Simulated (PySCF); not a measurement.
Dipole moment and polarisability of `C/C=C(/C)C=O`

Species: C5H8O.
Structure used (PBE0-D3(BJ)/def2-SVP), in Å, numbered top down from 1:
```
atom  x, y, z in Å
C1     2.0235   -0.3924    0.0737
C2     0.5911   -0.6857   -0.2174
C3    -0.4966    0.0897   -0.0228
C4    -1.8837   -0.3535   -0.3710
C5    -0.3992    1.4445    0.5556
O6    -1.3606    2.1522    0.7461
H7     2.1994    0.5887    0.5307
H8     2.6172   -0.4474   -0.8542
H9     2.4377   -1.1613    0.7469
H10    0.4101   -1.6776   -0.6525
H11   -2.5264   -0.3551    0.5233
H12   -1.8878   -1.3586   -0.8143
H13   -2.3495    0.3516   -1.0768
H14    0.6247    1.8047    0.8176
```

Level: wB97X-D/def2-SVPD (PySCF), static field, nuclei fixed, core orbitals frozen in the response. The polarisability tensor in these axes (au):

```
x    83.12 -13.34  -1.41
y   -13.34  69.42   7.94
z    -1.41   7.94  49.91
```

Problem. Diagonalise the tensor; give its mean and Δα, where Δα² is half the sum of the squared differences of the eigenvalues.

Solution. Principal values 46.76, 63.73 and 91.96 au; mean 67.48 au = 10.00 Å³ = 11.13 × 10⁻⁴⁰ C²·m²/J; Δα = 39.55 au (59 % of the mean).

Problem. What is the dipole moment, and where does it point?

Solution. (2.50, -2.60, -0.81) D, 3.70 D in size, pointing from the negative to the positive side. Measured along this direction, the outermost atoms are O6 at the negative end and H9 and H8 at the positive end.

Problem. What depolarisation ratio follows for Rayleigh scattering of linearly polarised light, taking the static tensor?

Solution. ρ = 3Δα²/(45ᾱ² + 4Δα²) = 4693.4/(204937 + 6257.9) = 0.0222.

Problem. Give the eigenvalues of the traceless quadrupole moment Θ = ½Σq(3rr − r²1), origin at the centre of nuclear charge.

Solution. -7.07, 0.94, 6.13 D·Å. The values depend on the origin, since the dipole doesn't vanish. The electronic extent ⟨r²⟩ about the same centre is 682 bohr², a root-mean-square distance of 2.04 Å for the 46 electrons.

Problem. Sum over states: ᾱ = Σ f/ω², ω in Eh. What share falls to these 10 lowest TDDFT singlets (eV, f)? 3.81, 0.0004; 5.65, 0.3531; 7.25, 0.0002; 7.47, 0.0027; 7.60, 0.0163; 7.63, 0.0000; 7.98, 0.0019; 8.23, 0.0007; 8.23, 0.0036; 8.34, 0.0006.

Solution. They add up to 8.52 au, 12.6 % of the 67.48 au; the largest single term is 8.18 au, from the state at 5.65 eV. Terms in order: 0.02, 8.18, 0.00, 0.04, 0.21, 0.00, 0.02, 0.01, 0.04, 0.01 au. Higher excitations give the rest. The strengths listed sum to 0.380.

Problem. In a dilute gas of rigid molecules at 500 K, how does the orientational term μ²/3kT compare with the electronic polarisability?

Solution. In Gaussian units μ²/3kT = 66.02 Å³ against 10.00 Å³, a ratio of 6.60; the Debye molar polarisation (4π/3)N_A(α + μ²/3kT) is 191.8 cm³/mol, leaving out the vibrational part.

Problem. Find the Langevin capture rate constant for H3+ (3.023 u) meeting this molecule (84.058 u), k = 2.342 × 10⁻⁹ cm³/s × √(α in Å³ / reduced mass in u).

Solution. The reduced mass is 2.92 u, so k = 4.34 × 10⁻⁹ cm³/s. The formula leaves out the permanent dipole, which adds to the capture rate.

The structure is a single PBE0-D3(BJ)/def2-SVP conformer in the gas phase; no vibrational or solvent corrections.

Note: wB97X-D ran without an empirical dispersion term, which enters the total energy and its gradient alone.

Run time: the TDDFT wB97X-D/def2-SVPD run behind this (14 atoms in its input) took 86 s (wall time) on one thread (processor not recorded).
